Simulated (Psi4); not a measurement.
# C3H7NO (propionamide), step by step, part 2 of 2

Psi4 1.11.

## (4) Results

What follows sums up all 2 parts.

| quantity | value |
| --- | --- |
| run 1, HF/def2-SVP: total energy at the end | -246.83300 Eh |
| run 1, HF/def2-SVP: dipole moment | 3.91 D |
| run 1, HF/def2-SVP: HOMO energy | -11.22 eV |
| run 1, HF/def2-SVP: LUMO energy | 4.51 eV |
| run 1, HF/def2-SVP: HOMO–LUMO gap | 15.73 eV |
| run 2, HF/def2-SVP: lowest harmonic wavenumber | 28 cm⁻¹ |
| run 2, HF/def2-SVP: highest harmonic wavenumber | 3971 cm⁻¹ |
| run 2, HF/def2-SVP: zero-point energy | 285.6 kJ/mol |
| run 2, HF/def2-SVP: ideal-gas entropy at 298.15 K (symmetry number 1 as used) | 78.8 cal/(mol K) |

In words: The optimisation (run 1, HF/def2-SVP) took 15 steps and changed the energy by -2.661 eV. 

Cost: of two timed runs behind this (inputs of 12 atoms), the shorter took 19 s of wall time and the longer 59 s, on one thread of Intel Xeon 6975P-C (Granite Rapids). The hosts were shared, so the times are rough.
